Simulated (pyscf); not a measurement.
Thermochemistry of product channels of F–Ge:–F [singlet] + germylene (GeH₂) [singlet] on the singlet surface, in kcal/mol, from ωB97M-D3(BJ)/def2-TZVP energies (ideal gas, 1 atm, RRHO with modes under 100 cm⁻¹ raised to 100, one conformer, R ln 2 for chiral ones without a mode under 150 cm⁻¹). Optimised with ωB97X-D3(BJ)/def2-SVP in PySCF.

```tsv
products	ΔE	ΔH(298 K)	ΔG(298 K)	ΔG(600 K)
fluorine (F–F) + :Ge=GeH₂ [singlet]	+169.4	+170.3	+170.9	+171.5
F–Ge(F)=Ge: [singlet] + hydrogen (H₂)	+23.3	+24.2	+26.5	+28.3
F–GeH(F)–GeH: [singlet]	-13.0	-10.7	-0.1	+10.4
F–Ge:–GeH₂–F [singlet]	-20.1	-17.6	-6.9	+3.6
F–Ge(F)=GeH₂	-15.3	-13.4	-3.7	+5.9
```

The channel to F–Ge:–GeH₂–F [singlet] turns unfavourable between 298 and 1200 K (ΔG from -6.9 kcal/mol to +23.3 kcal/mol). The channel to F–Ge(F)=GeH₂ turns unfavourable between 298 and 1200 K (ΔG from -3.7 kcal/mol to +23.5 kcal/mol).

F–Ge:–GeH₂–F is not an open chain at its minimum: the fluorine on GeH₂ also bridges to the other germanium atom. These are energies of the channels, which say nothing of barriers. A restricted singlet here is unstable towards spin polarisation, as is usual where a triplet lies low; its energy is less safe. Elements up to Kr have no core potential and no relativistic terms here.
